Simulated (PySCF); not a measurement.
HLi, charge -1, doublet, at the geometry of the source list (a state made from the parent by changing its charge; the spin is typed, not shown lowest) (in this run its highest filled SCF level lies above zero, so its values depend strongly on the basis, on diffuse functions most of all). Base run: PySCF with B3LYP/def2-SV(P).

The PySCF input:
```python
from pyscf import gto, scf, dft

mol = gto.M(
    atom='''
Li    0.38270000    0.11610000   -0.55960000
H    -0.38270000   -0.11610000    0.55960000
''',
    basis='def2-sv(p)',
    charge=-1,
    spin=1,
    verbose=5,
)

mf = dft.UKS(mol)
mf.xc = 'b3lyp'
mf.kernel()
mf.analyze()
```

Each row names what was changed in the base input (with any setting that the change needs).

| change | ΔE vs base (mEh) | fitting functions | outcome |
|---|---|---|---|
| base | 0.000 | - | converged |
| auxbasis = autoaux | -0.047 | 83 | converged |
| exchange = seminumerical (SGX) (with mf = sgx.sgx_fit(mf, auxbasis='def2-universal-jfit'); with mf.with_df.dfj = True) | -0.115 | 60 | converged |
| auxbasis = cc-pvqz-jkfit | - | - | input refused |
| auxbasis = cc-pvdz-jkfit | - | - | input refused |
| auxbasis = even-tempered beta=3.0 | -0.054 | 47 | converged |
| auxbasis = even-tempered beta=1.6 | -0.046 | 108 | converged |
| only_dfj = on; auxbasis = def2-universal-jfit | -0.115 | 60 | converged |
| auxbasis = def2-universal-jkfit | -0.127 | 69 | converged |
| auxbasis = cc-pvtz-ri | -0.111 | 111 | converged |

A fitting set is made for a task (jfit for Coulomb, jkfit for Coulomb and exchange, ri for correlation) and for a family of orbital bases.

Open shells are given as the SCF converged; they aren't shown to be the lowest states, and a large step between rows can be another state.

- auxbasis = cc-pvqz-jkfit: ended with `pyscf.lib.exceptions.BasisNotFoundError: Basis set not found for Li in cc-pvqz-jkfit`
- auxbasis = cc-pvdz-jkfit: ended with `pyscf.lib.exceptions.BasisNotFoundError: Basis set not found for Li in cc-pvdz-jkfit`
